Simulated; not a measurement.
Reactions of C5H7F, SMILES `C=CC(=C)CF`.

Isolated molecules relaxed with PBE0-D4/def2-TZVP; ΔE leaves out vibrations. CCSD(T)/CBS adds triple-zeta CCSD(T) − MP2 to the extrapolated MP2 energy (def2 sets, frozen cores). This one scheme is used for every species. DFT in def2-TZVPP. Each species was taken in one conformer, which may not be the lowest.

| reaction | CCSD(T)/CBS(def2) (kJ/mol) |
| --- | --- |
| `C=CC(=C)CF` + HCl → `C=CC(=C)Cl` + fluoromethane | ? |
| `C=CC(=C)CF` + `N#CO` → `N#COCF` + `C=CC=C` | 32 |
| `C=CC(=C)CF` + `C1=CN1` → `C=CN1C=C1` + `C=CCF` | 34 |
| `C=CC(=C)CF` + `C#CCO` → `C#CCOC=C` + `C=CCF` | ? |
| `C=CC(=C)CF` + H₂S → `FCS` + `C=CC=C` | 21 |
| `C=CC(=C)CF` + H₂S → `C=C(S)CF` + ethylene | 33 |

(1) Fill in the missing values. (Estimate.)

Largest T1 diagnostic: 0.014, for `N#CO`.

## Answers

(1) The program gave: `C=CC(=C)CF` + HCl → `C=CC(=C)Cl` + fluoromethane: +31.1 kJ/mol; `C=CC(=C)CF` + `C#CCO` → `C#CCOC=C` + `C=CCF`: +44.4 kJ/mol.

Wall-clock times of runs on species here: PBE0-D4/def2-TZVP vibrational analysis (12 runs), 1.5 s to 3.2 min each. They ran on 2 to 4 threads of various AMD EPYC and Arm Neoverse processors (where recorded). Some shared hosts; development build.
